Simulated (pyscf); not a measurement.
Concerted two-bond exchange: `[OH][Ga]([OH])[F]` + `[H][H]` → `[OH][GaH][OH]` + `[FH]`

Gas phase, singlet surface, charge 0. Bonds broken: Ga2–F4, H7–H8. Bonds formed: Ga2–H7, F4–H8. Single points on ωB97X-D3(BJ)/def2-SVP structures (PySCF, gas phase).

Transition state (Å):

```xyz
8

O     -0.6287     0.3731     1.5776
Ga    -0.6352     0.0181    -0.1557
O      0.5131    -1.0957    -0.9207
F     -2.4595    -0.1583    -0.8741
H     -0.0094    -0.1622     2.0860
H      0.3259    -1.3230    -1.8376
H     -1.0915     1.4654    -1.0642
H     -1.9384     0.8790    -1.1341
```

One imaginary mode, 1069i cm⁻¹; descent along it reached the two sides named, in the forms told below.

| bond | change | reactant side (Å) | saddle | product side |
|---|---|---|---|---|
| Ga2–F4 | breaks | 1.751 | 1.969 | 2.056 |
| H7–H8 | breaks | 0.763 | 1.032 | 3.1 |
| Ga2–H7 | forms | 2.524 | 1.769 | 1.544 |
| F4–H8 | forms | 2.437 | 1.190 | 1.084 |

Electronic energies relative to the separated reactants (kJ/mol):

```csv
level,barrier,reaction energy,reverse barrier
ωB97X-D3(BJ)/def2-TZVP,105.7,+61.2,44.5
PBE/def2-TZVP,88.3,+56.9,31.4
r²SCAN/def2-TZVP,93.3,+65.6,27.7
B3LYP-D3(BJ)/def2-TZVP,106.4,+60.2,46.2
PBE0-D3(BJ)/def2-TZVP,93.3,+53.3,40.0
M06-2X/def2-TZVP,110.3,+73.3,37.0
ωB97M-D3(BJ)/def2-TZVP,105.2,+55.7,49.5
HF/def2-TZVP,156.4,+60.7,95.7
```

With ωB97M-D3(BJ)/def2-TZVP energies and thermal terms (ideal gas, 1 atm, RRHO with modes under 100 cm⁻¹ raised to 100, one conformer, R ln 2 for chiral ones without a mode under 150 cm⁻¹), in kJ/mol:

| T (K) | ΔH‡ | ΔG‡ | ΔH | ΔG |
|---|---|---|---|---|
| 298 | 107.9 | 142.7 | +64.1 | +58.7 |
| 600 | 104.2 | 179.6 | +61.7 | +54.3 |
| 900 | 103.3 | 217.6 | +60.0 | +51.0 |
| 1200 | 104.0 | 255.6 | +58.9 | +48.1 |

On the product side the descent ends in an adduct with a F–Ga contact (not fully relaxed), 54.9 kJ/mol under the separated species and 99.4 kJ/mol under the saddle at ωB97X-D3(BJ)/def2-TZVP. What is counted as broken (F–Ga) persists as a longer contact in the product adduct; parting that adduct is a step of its own. At the saddle there is also a short Ga–H contact that neither side keeps. This saddle turned up in a search for another step; its sides and bond changes are read from the two ends of the descent. This is the saddle that the search found; another between the same sides may lie lower. Elements up to Kr have no core potential and no relativistic terms here.
